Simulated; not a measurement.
# Molecular dynamics of H4NOSi

Input file:

```yaml
crystal:
  periodic: [false, false, false]
  atoms:
    - { symbol: "N", position_ang: [-0.694047, 0.540278, -0.578185] }
    - { symbol: Si, position_ang: [0.294092, 0.157635, 0.797151] }
    - { symbol: O, position_ang: [1.636604, -0.689311, 0.276275] }
    - { symbol: H, position_ang: [-0.350538, 1.163599, -1.302091] }
    - { symbol: H, position_ang: [-1.69078, 0.674828, -0.439907] }
    - { symbol: H, position_ang: [-0.612621, -0.655435, 1.686827] }
    - { symbol: H, position_ang: [1.47859, -1.259594, -0.485771] }
magnetization:
  spin_polarized: true
  initial_magnetization: 1
basis:
  gaussian: { orbitals: def2-SVP }
hamiltonian:
  xc: pbe0
  dispersion: d4
md:
  timestep: 1.0
  n_steps: 150
  ensemble: nvt_langevin
  temperature: 100.0
  initial_velocities: maxwell_boltzmann
  seed: 480950
  friction: 0.001
```

Launched with:

```bash
$ dft run input.yaml --threads 1 --pin off --max-ram 2048MiB --backend cpu --events-out ev --progress --plain --runs-dir out
```

It starts from a relaxed structure.

Output, in part (step lines, the closing report, with atoms numbered from 0):

```
md step     0: t =     0.00 fs  T =    85.7 K  F+E_penalty+E_count = -11467.62960767 eV  E_kin = 0.077556 eV  (26 SCF iters)
[... lines left out ...]
Total energy: -11467.60793770 eV, -421.4268186865 hartree
Atom 0 at    -0.831573     0.687563    -0.444790 Å, force     0.177916    -0.081858     0.312141 eV/Å
Atom 1 at     0.427217     0.199281     0.667138 Å, force    -0.202008     0.094664    -0.351606 eV/Å
Atom 2 at     1.164312    -1.161909     0.046996 Å, force     0.683442     0.508397     0.659738 eV/Å
Atom 3 at    -0.600809     1.166114    -1.306591 Å, force     0.086936    -0.017708    -0.134518 eV/Å
Atom 4 at    -1.679122     1.082980    -0.056937 Å, force    -0.118715     0.067203     0.085269 eV/Å
Atom 5 at    -0.279753    -0.031942     1.976370 Å, force    -0.025245    -0.065767    -0.021776 eV/Å
Atom 6 at     0.626563    -1.724444    -0.492200 Å, force    -0.602326    -0.504931    -0.549247 eV/Å
Dipole moment:    -0.392411     0.181648    -0.256772 e Å
```

The steps, from the saved trajectory:

| time (fs) | T (K) | potential energy less start (eV) |
| --- | --- | --- |
| 0 | 86 | 0.000 |
| 5 | 74 | 0.013 |
| 10 | 55 | 0.032 |
| 15 | 51 | 0.037 |
| 20 | 54 | 0.032 |
| 25 | 59 | 0.023 |
| 30 | 57 | 0.024 |
| 35 | 51 | 0.027 |
| 40 | 52 | 0.027 |
| 45 | 53 | 0.028 |
| 50 | 53 | 0.028 |
| 55 | 61 | 0.022 |
| 60 | 52 | 0.031 |
| 65 | 48 | 0.036 |
| 70 | 49 | 0.036 |
| 75 | 61 | 0.023 |
| 80 | 66 | 0.017 |
| 85 | 68 | 0.017 |
| 90 | 52 | 0.026 |
| 95 | 55 | 0.024 |
| 100 | 62 | 0.023 |
| 105 | 66 | 0.017 |
| 110 | 64 | 0.020 |
| 115 | 57 | 0.027 |
| 120 | 52 | 0.031 |
| 125 | 61 | 0.026 |
| 130 | 64 | 0.020 |
| 135 | 58 | 0.025 |
| 140 | 61 | 0.026 |
| 145 | 60 | 0.029 |
| 150 | 65 | 0.022 |

The run went to its last step. The mean temperature of the second half is 39 % below the set value. A run of 0.15 ps of so small a system gives no equilibrium averages.

The same pairs are bonded in the first frame and the last. Pairs count as bonded within 1.25 times the sum of covalent radii (0.12 Å more for H–H).

Last frame:

```xyz
7
Properties=species:S:1:pos:R:3
N -0.832 0.688 -0.445
Si 0.427 0.199 0.667
O 1.164 -1.162 0.047
H -0.601 1.166 -1.307
H -1.679 1.083 -0.057
H -0.280 -0.032 1.976
H 0.627 -1.724 -0.492
```

The run took 5.1 min on 1 thread of AMD EPYC 7R43 64-Core Processor (Zen 3) (shared host), peak memory 0.17 GiB.
